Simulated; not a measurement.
hcp Tl, treated with PBE (PAW).

Run with plane-wave cutoff 500 eV, 16×16×1 k mesh (along the axes of the cell as run), Fermi–Dirac smearing 0.1 eV, scalar-relativistic PAW data made under PBE.

Question: Predict the surface energy of the (10-11) face and work function of the (10-11) face.

Answer: 
surface energy of the (10-11) face: 0.35 J/m²
work function of the (10-11) face: 3.37 eV

The slab of 12 atoms is relaxed and unreconstructed.

Spin–orbit coupling is not included; it can shift volumes and moduli of such heavy elements.

Computed values are for the static lattice.

It cost about 60 core-minutes (a rough figure) of CPU time.
